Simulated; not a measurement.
The input, for the program:

```yaml
crystal:
  periodic: [false, false, false]
  atoms:
    - {symbol: B, position_ang: [0.000000, 0.203950, 1.893146]}
    - {symbol: C, position_ang: [0.000000, -0.292241, -1.411021]}
    - {symbol: H, position_ang: [0.000000, 1.294844, -3.491722]}
basis:
  gaussian: {orbitals: 6-31G}
correlation: {method: fic_mrcisd_q, electrons: valence, active_space: {window: {electrons: 6, orbitals: 7}}}
accuracy: high
```

```sh
$ dft run in.yaml --threads 1 --pin off --events-out ev --progress --plain --max-ram 2393MiB
```

The program prints:

```
458 factors; integrals over basis functions are off by at most 3.1e-9 eV
mean field evaluation 1: about -1698.4825 eV, gradient 1.3e1 eV
mean field evaluation 2: about -1698.4824 eV, gradient 1.3e1 eV
mean field evaluation 4: about -1699.5024 eV, gradient 6.3e0 eV
mean field evaluation 8: about -1700.0997 eV, gradient 1.1e0 eV
mean field evaluation 16: about -1700.1249 eV, gradient 3.9e-3 eV
mean field evaluation 32: about -1700.1249 eV, gradient 6.6e-7 eV
mean field evaluation 64: about -1699.4859 eV, gradient 2.1e-8 eV
mean field evaluation 96: about -1700.1032 eV, gradient 8.2e-1 eV
mean field evaluation 128: about -1699.4859 eV, gradient 3.8e-8 eV
mean field -1700.12494641 eV, -62.4784393946 hartree, gradient 3.1e-8 eV, S^2 0.000000; 11 other end points of the search recorded, 0 dependent functions left out; unrestricted orbitals would lower it
reference -1700.12494641 eV, -62.4784393946 hartree; 6, 6 occupied and 14, 14 virtual orbitals, 458 factors
state -1707.12523833 eV, -62.7356953777 hartree
contracted CI cycle   1: correlation 0.00000000 eV, 0.0000000000 hartree, residual 7.16e0 eV
contracted CI cycle   2: correlation -1.25093524 eV, -0.0459710223 hartree, residual 1.49e0 eV
contracted CI cycle   3: correlation -1.30431923 eV, -0.0479328476 hartree, residual 4.12e-1 eV
contracted CI cycle   4: correlation -1.30834497 eV, -0.0480807906 hartree, residual 9.90e-2 eV
contracted CI cycle   5: correlation -1.30858515 eV, -0.0480896173 hartree, residual 3.33e-2 eV
contracted CI cycle   6: correlation -1.30862794 eV, -0.0480911899 hartree, residual 2.35e-2 eV
contracted CI cycle   7: correlation -1.30866962 eV, -0.0480927215 hartree, residual 2.56e-2 eV
contracted CI cycle   8: correlation -1.30869868 eV, -0.0480937894 hartree, residual 1.65e-2 eV
contracted CI cycle   9: correlation -1.30870663 eV, -0.0480940817 hartree, residual 7.83e-3 eV
contracted CI cycle  10: correlation -1.30870889 eV, -0.0480941647 hartree, residual 4.76e-3 eV
contracted CI cycle  11: correlation -1.30870962 eV, -0.0480941916 hartree, residual 2.25e-3 eV
contracted CI cycle  12: correlation -1.30870977 eV, -0.0480941971 hartree, residual 1.09e-3 eV
contracted CI cycle  13: correlation -1.30870982 eV, -0.0480941988 hartree, residual 7.72e-4 eV
contracted CI cycle  14: correlation -1.30870985 eV, -0.0480941999 hartree, residual 6.32e-4 eV
contracted CI cycle  15: correlation -1.30870987 eV, -0.0480942006 hartree, residual 4.89e-4 eV
contracted CI cycle  16: correlation -1.30870988 eV, -0.0480942010 hartree, residual 3.11e-4 eV
contracted CI cycle  17: correlation -1.30870988 eV, -0.0480942010 hartree, residual 1.18e-4 eV
contracted CI cycle  18: correlation -1.30870988 eV, -0.0480942011 hartree, residual 4.48e-5 eV
contracted CI cycle  19: correlation -1.30870988 eV, -0.0480942011 hartree, residual 2.28e-5 eV
contracted CI cycle  20: correlation -1.30870988 eV, -0.0480942011 hartree, residual 1.70e-5 eV
contracted CI cycle  21: correlation -1.30870988 eV, -0.0480942011 hartree, residual 8.88e-6 eV
state -1707.12523833 eV, -62.7356953777 hartree; corrected -1708.48627644 eV, -62.7857126055 hartree
Total energy: -1708.48627644 eV, -62.7857126055 hartree
```

Natural occupations: 1.8887 1.3947 1.2315 0.7694 0.6043 0.0557 0.0556.

Ran on 1 thread of INTEL XEON PLATINUM 8581C, shared host: 3.2 s wall, 0.19 GiB peak host memory.

Hardware: one thread of Intel Xeon Platinum 8581C. The machine was shared, and the program was a development build.
